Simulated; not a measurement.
Coupled-cluster diagnostics for C₅⁻.

Geometry of the doublet (PBE-D4/def2-SVPD):

```xyz
5

C    -0.192    1.349    0.455
C     0.610    0.349   -0.114
C     0.916   -0.934   -0.591
C    -0.283   -1.029    0.201
C    -1.051    0.265    0.049
```

Correlated methods freeze 5 core orbitals. Another isomer (doublet) lies 2.98 eV lower at PBE0-D4/def2-TZVPD; other spin states weren't run for this one.

Q: Estimate the CCSD(T) correlation energy, the shares of MP2 and (T), T1 and the reference's ⟨S²⟩ for: charge -1, doublet, own geometry in def2-TZVPPD; and the rough time on 4 threads of Arm Neoverse V2 on a shared host.

A: 
| state | basis | correlation (eV) | MP2 share (%) | (T) share (%) | T1 | ⟨S²⟩ (pure) | wall time | remarks |
| --- | --- | --- | --- | --- | --- | --- | --- | --- |
| charge -1, doublet, own geometry | def2-TZVPPD | -21.694 | 91.3 | 7.1 | 0.049 | 0.95 (0.75) | 7.1 min | large T1 (0.049), spin-contaminated (⟨S²⟩ 0.95) |
Customary marks for T1 are 0.02 (closed shells), 0.045 (open shells) and about 0.05 (3d metals). T1 exceeds 0.02 in 1 of 1 rows and 0.045 in 1; the higher it lies, the less the single-reference result can be trusted.
